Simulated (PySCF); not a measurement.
# `C=C[PH2+]C`, [C3H8P]+, charge +1

Molfile (atoms numbered from 1):
```
C3H8P
     RDKit          3D

 12 11  0  0  0  0  0  0  0  0999 V2000
    2.1006    0.3521    0.5883 C   0  0  0  0  0  0  0  0  0  0  0  0
    0.8610    0.7900    0.3445 C   0  0  0  0  0  0  0  0  0  0  0  0
   -0.2876   -0.1259   -0.6580 P   0  0  0  0  0  0  0  0  0  0  0  0
   -1.8143   -0.5444    0.1913 C   0  0  0  0  0  0  0  0  0  0  0  0
    2.4941   -0.5886    0.1895 H   0  0  0  0  0  0  0  0  0  0  0  0
    2.7790    0.9417    1.2125 H   0  0  0  0  0  0  0  0  0  0  0  0
    0.4901    1.7369    0.7541 H   0  0  0  0  0  0  0  0  0  0  0  0
   -0.6099    0.5993   -1.8259 H   0  0  0  0  0  0  0  0  0  0  0  0
    0.3537   -1.2969   -1.1106 H   0  0  0  0  0  0  0  0  0  0  0  0
   -1.5828   -1.1801    1.0583 H   0  0  0  0  0  0  0  0  0  0  0  0
   -2.4857   -1.0786   -0.4973 H   0  0  0  0  0  0  0  0  0  0  0  0
   -2.3023    0.3806    0.5332 H   0  0  0  0  0  0  0  0  0  0  0  0
  1  2  2  0
  2  3  1  0
  3  4  1  0
  1  5  1  0
  1  6  1  0
  2  7  1  0
  3  8  1  0
  3  9  1  0
  4 10  1  0
  4 11  1  0
  4 12  1  0
M  CHG  1   3   1
M  END
```

Method used: GIAO B3LYP/pcSseg-1 magnetisability, rotational g tensor and spin-rotation constants, non-relativistic, gas phase (PySCF 2.14.0). Geometry: PBE0-D3(BJ)/def2-SVP.

For an ion the centre-of-mass motion in the field is neglected.

**Question.** What are the magnetisability and the molar susceptibility?

**Answer.** Isotropic -776 × 10⁻³⁰ J/T², or -46.7 × 10⁻⁶ cm³/mol; principal values -892, -755, -681 × 10⁻³⁰ J/T², anisotropy 186 × 10⁻³⁰ J/T² (root of half the summed squared differences of the principal values). The susceptibility is in cgs units.

**Question.** Split it along the inertial axes a, b, c into diamagnetic and paramagnetic parts about the centre of mass, with the quadrupole moment.

**Answer.** 
| axis | χ (10⁻⁶ cm³/mol) | diamagnetic (10⁻⁶ cm³/mol) | paramagnetic (10⁻⁶ cm³/mol) | summed x² of all electrons (Å²) | quadrupole Θ (D Å) |
| --- | --- | --- | --- | --- | --- |
| a | -46.7 | -153.8 | 107.1 | 92.6 | +10.20 |
| b | -48.9 | -457.2 | 408.3 | 21.1 | -5.05 |
| c | -44.6 | -482.6 | 438.0 | 15.1 | -5.15 |

Anisotropies 2χaa − χbb − χcc = +0.1 and 2χbb − χaa − χcc = -6.5 × 10⁻⁶ cm³/mol. Θ is traceless in Buckingham's convention.

**Question.** And the rotational g tensor?

**Answer.** 
```csv
axis,rotational constant (GHz),g,nuclear part,electronic part
a,14.9431,-0.0180,0.7339,-0.7519
b,3.1720,+0.0128,0.6213,-0.6084
c,2.9657,+0.0061,0.6164,-0.6103
```
Asymmetric top; isotopes 12C, 1H, 31P; no vibrational averaging.

The PySCF run behind this (12 atoms in its input) took 8.6 s on one thread of Arm Neoverse V1, with a peak memory of 0.55 GiB. The host was shared, so the time is rough.
